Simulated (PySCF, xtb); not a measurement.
Acid–base and redox partners of C=CC#N. Isolated molecules, 0 K electronic values unless said otherwise. One relaxed conformer stands for each flexible species; it need not be the lowest. Strings in code marks are SMILES.

Quantity: bond dissociation enthalpy (X–H) at 298 K, in kJ/mol. Enthalpy corrections at 298 K come from GFN2-xTB frequencies (xtb).

Level: PBE-D3(BJ)/def2-TZVP // r2SCAN-D4/def2-TZVP (PySCF).

| species | E (Ha) | H(298 K) − E (Ha) |
|---|---|---|
| `C=CC#N` | -170.68309 | 0.05445 |
| `[H]/[C]=C/C#N` | -169.99696 | 0.04036 |
| H atom | -0.49964 | 0.00236 |

Question: Work out the bond dissociation enthalpy (X–H) at 298 K.

Answer: H = E + (H − E) for each species, with 5/2 RT for the lone particle. The enthalpy of the separated products less that of the bound species is 0.17476 Ha, or 458.8 kJ/mol.
